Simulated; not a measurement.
Born–Oppenheimer molecular dynamics of C2H6O + CO (11 atoms, charge 0, multiplicity 1). It starts from a relaxed structure.

Level of theory: UHF/STO-3G.

- ensemble: NVT, Langevin thermostat
- time step: 0.5 fs
- steps asked: 150
- set temperature: 300 K
- friction: 0.02 /fs
- seed: 401357

Frames 5 fs apart, positions in Å.

Velocities at 10.0 fs (Å/ps):

```
C -2.77 3.16 -9.00
O -1.50 1.02 4.16
C -1.90 3.70 0.16
C -3.21 0.98 -0.48
O 7.59 -0.05 6.36
H -5.44 -18.08 2.37
H 11.34 -14.77 1.56
H 0.61 19.99 -0.46
H 1.37 -10.64 11.45
H -19.44 3.55 -10.36
H -24.06 7.70 -14.07
```

```xyz
11
Properties=species:S:1:pos:R:3 time_fs=10.0 energy_less_start_eV=0.117 T=224
C -0.285 0.196 -3.274
O -1.206 0.868 -3.361
C 0.073 -0.794 1.412
C 0.636 0.222 0.324
O -0.428 0.740 -0.525
H 0.871 -1.201 2.009
H -0.442 -1.624 0.924
H -0.629 -0.363 2.112
H 1.345 -0.358 -0.313
H 1.200 1.033 0.805
H -1.091 1.152 0.108
11
Properties=species:S:1:pos:R:3 time_fs=15.0 energy_less_start_eV=0.181 T=162
C -0.294 0.209 -3.310
O -1.217 0.880 -3.343
C 0.071 -0.780 1.413
C 0.615 0.213 0.333
O -0.393 0.744 -0.508
H 0.858 -1.264 1.990
H -0.405 -1.616 0.911
H -0.622 -0.227 2.070
H 1.321 -0.339 -0.259
H 1.144 1.056 0.826
H -1.095 1.138 0.033
11
Properties=species:S:1:pos:R:3 time_fs=20.0 energy_less_start_eV=0.147 T=137
C -0.304 0.217 -3.328
O -1.232 0.895 -3.330
C 0.068 -0.763 1.417
C 0.592 0.206 0.370
O -0.369 0.743 -0.520
H 0.882 -1.177 2.006
H -0.460 -1.551 0.870
H -0.601 -0.217 2.061
H 1.342 -0.240 -0.304
H 1.106 1.020 0.873
H -1.063 1.111 0.119
11
Properties=species:S:1:pos:R:3 time_fs=25.0 energy_less_start_eV=0.111 T=150
C -0.315 0.226 -3.340
O -1.240 0.906 -3.323
C 0.040 -0.745 1.413
C 0.612 0.211 0.389
O -0.365 0.740 -0.533
H 0.848 -1.125 2.032
H -0.504 -1.536 0.933
H -0.650 -0.248 2.095
H 1.364 -0.241 -0.285
H 1.093 1.034 0.951
H -1.028 1.118 0.099
11
Properties=species:S:1:pos:R:3 time_fs=30.0 energy_less_start_eV=0.147 T=183
C -0.331 0.240 -3.345
O -1.236 0.920 -3.317
C 0.011 -0.736 1.415
C 0.634 0.254 0.388
O -0.362 0.737 -0.530
H 0.777 -1.172 2.037
H -0.506 -1.591 0.972
H -0.716 -0.256 2.064
H 1.401 -0.302 -0.126
H 1.127 1.033 0.988
H -1.067 1.133 0.015
11
Properties=species:S:1:pos:R:3 time_fs=35.0 energy_less_start_eV=0.255 T=152
C -0.322 0.252 -3.338
O -1.254 0.946 -3.310
C -0.010 -0.747 1.429
C 0.637 0.276 0.391
O -0.353 0.743 -0.541
H 0.774 -1.183 2.071
H -0.483 -1.589 0.913
H -0.774 -0.239 2.028
H 1.469 -0.296 -0.073
H 1.181 1.093 0.903
H -1.079 1.160 0.046
11
Properties=species:S:1:pos:R:3 time_fs=40.0 energy_less_start_eV=0.182 T=194
C -0.345 0.281 -3.316
O -1.264 0.958 -3.308
C -0.017 -0.750 1.432
C 0.639 0.268 0.420
O -0.337 0.749 -0.548
H 0.721 -1.148 2.098
H -0.474 -1.511 0.830
H -0.776 -0.281 2.035
H 1.413 -0.215 -0.190
H 1.101 1.153 0.834
H -0.986 1.171 0.048
11
Properties=species:S:1:pos:R:3 time_fs=45.0 energy_less_start_eV=0.159 T=209
C -0.365 0.302 -3.290
O -1.285 0.973 -3.321
C 0.000 -0.741 1.419
C 0.622 0.267 0.422
O -0.322 0.750 -0.530
H 0.707 -1.187 2.135
H -0.479 -1.555 0.819
H -0.801 -0.303 2.006
H 1.365 -0.198 -0.239
H 1.059 1.148 0.952
H -0.980 1.210 0.034
11
Properties=species:S:1:pos:R:3 time_fs=50.0 energy_less_start_eV=0.202 T=213
C -0.371 0.327 -3.265
O -1.321 1.000 -3.351
C 0.000 -0.755 1.399
C 0.607 0.270 0.417
O -0.332 0.752 -0.514
H 0.706 -1.195 2.080
H -0.406 -1.604 0.918
H -0.786 -0.249 1.954
H 1.384 -0.253 -0.145
H 1.080 1.026 1.051
H -1.020 1.274 0.003
11
Properties=species:S:1:pos:R:3 time_fs=55.0 energy_less_start_eV=0.146 T=186
C -0.399 0.360 -3.253
O -1.332 1.005 -3.387
C -0.006 -0.776 1.392
C 0.621 0.250 0.441
O -0.366 0.756 -0.509
H 0.752 -1.099 2.108
H -0.464 -1.675 0.899
H -0.780 -0.277 1.963
H 1.407 -0.271 -0.132
H 1.113 1.041 1.057
H -1.014 1.264 0.019
11
Properties=species:S:1:pos:R:3 time_fs=60.0 energy_less_start_eV=0.162 T=178
C -0.417 0.380 -3.247
O -1.352 1.018 -3.419
C -0.006 -0.799 1.408
C 0.619 0.230 0.452
O -0.370 0.750 -0.497
H 0.777 -1.075 2.124
H -0.459 -1.579 0.855
H -0.780 -0.322 1.997
H 1.407 -0.224 -0.148
H 1.093 1.063 0.959
H -1.002 1.281 0.063
11
Properties=species:S:1:pos:R:3 time_fs=65.0 energy_less_start_eV=0.130 T=196
C -0.434 0.398 -3.238
O -1.370 1.030 -3.448
C -0.003 -0.788 1.443
C 0.591 0.225 0.451
O -0.357 0.731 -0.473
H 0.777 -1.242 2.044
H -0.427 -1.606 0.817
H -0.825 -0.347 2.023
H 1.387 -0.196 -0.161
H 1.045 1.069 0.991
H -0.994 1.271 0.058
```

Of the whole run (75 fs, mean temperature of the second half 189 K): The mean temperature of the second half is 37 % below the set value. A run of 0.075 ps of so small a system gives no equilibrium averages. Limits of this set-up: minimal basis.

Run time: 5.1 min on 1 thread of AMD EPYC (Zen 3), on a shared host, peak memory 0.092 GiB.
